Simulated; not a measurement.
Spin states of [SiH2]+, started from a rough parent molecule geometry. Each multiplicity (2, 4) was relaxed separately from this start (or a copy with other small noise):

```xyz
3

Si     0.0040     0.0152     0.6600
H     -0.0115    -1.1317    -0.3285
H      0.0075     1.1165    -0.3315
```

Charge 1. Energies are electronic, without zero-point terms. Only these multiplicities were tried. The multiplicity alone is fixed; the spatial state is the one that the search reached.

Question: What spin state does PBE/def2-TZVP (unrestricted) prefer here?

Answer: Doublet < quartet. The doublet lies lowest; the quartet follows 79.3 kcal/mol above it.

```json
[
 {"state": "doublet", "ΔE (kcal/mol)": "0.0", "<S²>": "0.75", "point group": "C2v", "bonding": "same bonds, bent, 120°", "Hessian": "minimum"},
 {"state": "quartet", "ΔE (kcal/mol)": "79.3", "<S²>": "3.75", "point group": "C2v", "bonding": "same bonds, bent, 72°, with the ligands H···H only 1.93 Å apart", "Hessian": "minimum"}
]
```

- doublet: distances Si1–H2 1.505 Å, Si1–H3 1.505 Å; angles at Si1 120°.
- quartet: distances Si1–H2 1.643 Å, Si1–H3 1.643 Å; angles at Si1 72°.
